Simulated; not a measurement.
Breaking the C1–C2 bond in C2H4 (SMILES C=C) (multiplicity 1 held, fragments rigid). Energies count from the point at 1.325 Å.
Geometry at that point (charge 0, multiplicity 1):
```xyz
6

C     -0.6620    -0.0050    -0.0185
C      0.6620     0.0050     0.0185
H     -1.2392     0.9118    -0.0078
H     -1.2238    -0.9303    -0.0610
H      1.2392    -0.9118     0.0078
H      1.2238     0.9303     0.0610
```

Signs of static correlation in cc-pVDZ, with CASSCF(4,4), from runs.

```csv
R (Å),T1 of restricted CCSD,⟨S²⟩ of UHF,largest double amplitude of restricted CCSD,weight of the CASSCF reference in MRCISD,CASSCF natural occupations
1.060,0.007,0.000,0.077,0.921,1.99 1.97 0.03 0.01
1.192,0.008,0.000,0.104,0.920,1.99 1.95 0.05 0.01
1.325,0.010,0.000,0.135,0.919,1.98 1.93 0.07 0.02
1.457,0.012,0.387,0.169,0.918,1.98 1.90 0.10 0.02
1.590,0.014,0.647,(withheld),0.917,1.97 1.85 0.15 0.03
1.788,0.018,0.883,0.266,0.916,1.94 1.76 0.24 0.06
1.987,0.022,1.119,0.332,0.915,1.90 1.64 0.36 0.10
2.318,0.028,1.628,0.452,0.915,1.77 1.40 0.60 0.23
2.649,0.034,1.874,(withheld),0.916,1.55 1.20 0.80 0.45
3.047,0.040,1.978,0.695,0.917,1.32 1.08 0.92 0.68
3.576,0.045,2.015,0.779,0.917,1.15 1.03 0.97 0.85
4.239,0.047,2.023,0.820,0.917,1.05 1.01 0.99 0.95
```

Some entries are withheld; supply them.


- 1.590, largest double amplitude of restricted CCSD: 0.206
- 2.649, largest double amplitude of restricted CCSD: 0.575

Doubts at one or more of the structures used: a restricted determinant that unrestricted orbitals would lower (R-CCSD(T)/cc-pVDZ); other coupled-cluster roots lie near (R-CCSD(T)/cc-pVDZ); a spin-contaminated determinant (U-CCSD(T)/cc-pVDZ); T1 above 0.05 (U-CCSD(T)/cc-pVDZ); the program's own flag: large difference (U-CCSD(T)/cc-pVDZ).
